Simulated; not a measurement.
in.yaml

```yaml
crystal:
  periodic: [false, false, false]
  atoms:
    - {symbol: O, position_ang: [-1.936228, 0.011831, 0.000000]}
    - {symbol: H, position_ang: [-2.185537, 0.938406, 0.000000]}
    - {symbol: H, position_ang: [-0.779228, 0.011831, 0.000000]}
    - {symbol: Si, position_ang: [1.153772, 0.011831, 0.000000]}
    - {symbol: H, position_ang: [1.550207, -1.467683, 0.000000]}
basis:
  gaussian: {orbitals: "6-31++G**"}
magnetization: {spin_polarized: false, initial_magnetization: 1}
hamiltonian: {xc: pbe}
correlation: {active_space: {window: {electrons: 3, orbitals: 3}}}
```

```sh
$ dft run in.yaml --threads 1 --pin off --events-out ev --progress --plain --max-ram 2393MiB
```

Task: One thing in this input was set wrong on purpose, beside settings that are merely unusual. What is the gravest fault, and what does the program do?

Result: Active space on a functional. How the run ends: refused.
```
Error: invalid value for `correlation.active_space`: it starts from restricted Hartree–Fock orbitals; set hamiltonian.xc: hf without magnetization.spin_polarized
```

The run behind this (5 atoms in its input) lasted 0.03 s of wall time on one thread of Intel Xeon 6975P-C. The host was shared, and the program was a development build.
